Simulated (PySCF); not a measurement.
# Telling isomers of C$_{4}$H$_{6}$O apart by NMR

Theoretical values (PySCF): geometry: GFN2-xTB, couplings computed with B3LYP/pcJ-1 (spin–dipole term left out of most H,H and C,H couplings), PBE0/pcSseg-1 with gauge-including orbitals. Single conformer, gas phase, rapidly exchanging positions averaged, relativity neglected.

Referencing at the same level of theory: TMS for 1H (31.72 ppm) and 13C (186.93 ppm). Multiplet labels drop J under 1 Hz and among equivalent protons, and merge close values. Unscaled 3J(H,H) run several per cent high. Where no couplings were computed, multiplicities follow the n + 1 count of equivalent neighbours, and m marks all less simple cases (inequivalent or close neighbours, rings, F or P nearby). Shifts are as computed. Against solution values, carbons near 30 ppm lie about +3 ppm off and those near 130 ppm about +5 ppm. Of 1211 compounds with measured shifts, 218 miss one by over three times the rms of a fit or turn the order of signals round; such compounds aren't used in these exercises. Across acyclic CH2–CH2 and CH–CH2 bonds, 3J(H,H) assumes equally populated rotamers. OH and NH positions are gas-phase values without hydrogen bonding to other molecules.

(1) Tabulate the signals of `C#CCCO`, `C=C[C@@H]1CO1`, `C=C=COC` and their relative energies.

(2) What is the quickest way to tell C#CCCO from C=C=COC?

(3) What is the quickest way to tell C=C[C@@H]1CO1 from C=C=COC?

(4) What is the quickest way to tell C#CCCO from C=C[C@@H]1CO1?

Results:

(1) 
| SMILES | carbon types | δC | δH | E rel. (kcal/mol) |
| --- | --- | --- | --- | --- |
| C#CCCO | 1×C 1×CH 2×CH2 | 87.7, 77.1, 66.2, 25.7 | 3.91 (t, 2H), 2.44 (td, 2H), 1.48 (br s, 1H), 1.46 (t, 1H) | 6.2 |
| C=C[C@@H]1CO1 | 2×CH 2×CH2 | 148.9, 124.1, 52.6, 46.2 | 5.82 (m, 1H), 5.78 (m, 1H), 5.56 (m, 1H), 2.98 (m, 1H), 2.72 (m, 1H), 2.33 (m, 1H) | 0.0 |
| C=C=COC | 1×C 1×CH 1×CH2 1×CH3 | 216.6, 129.8, 93.5, 60.1 | 6.53 (t, 1H), 5.66 (d, 2H), 3.67 (s, 3H) | 14.3 |

Energies are electronic energies at PBE0/pcSseg-1 on these geometries, without zero-point or thermal terms, each for the one conformer computed, which needn't be the lowest.

(2) Both give the same number of carbon signals, but DEPT or the intensities differ. The first has an alkyne carbon (C) at 87.7 ppm, the second a central carbon of an allene (C) at 216.6 ppm. In the proton spectra the most deshielded non-exchanging signals are 3.91 (t, J = 6.3 Hz, 2H) and 6.53 (t, J = 7.8 Hz, 1H).

(3) Both give the same number of carbon signals, but DEPT or the intensities differ. The first has an epoxide ring carbon (CH) at 52.6 ppm, the second a central carbon of an allene (C) at 216.6 ppm. Their most deshielded carbons lie at 148.9 and 216.6 ppm. In the proton spectra the most deshielded non-exchanging signals are 5.82 (m, 1H) and 6.53 (t, J = 7.8 Hz, 1H).

(4) Both give the same number of carbon signals, but DEPT or the intensities differ. The first has an alkyne carbon (C) at 87.7 ppm, the second an alkene CH at 148.9 ppm. In the proton spectra the most deshielded non-exchanging signals are 3.91 (t, J = 6.3 Hz, 2H) and 5.82 (m, 1H).

Wall times with 11 atoms in the input: PBE0/pcSseg-1 NMR shielding (3 runs), 7.4 to 25 s each; B3LYP/pcJ-1 indirect spin-spin coupling (2 runs), 14 to 26 s each. They ran on one thread (processor not recorded). The times give a sense of scale, and aren't a controlled comparison.
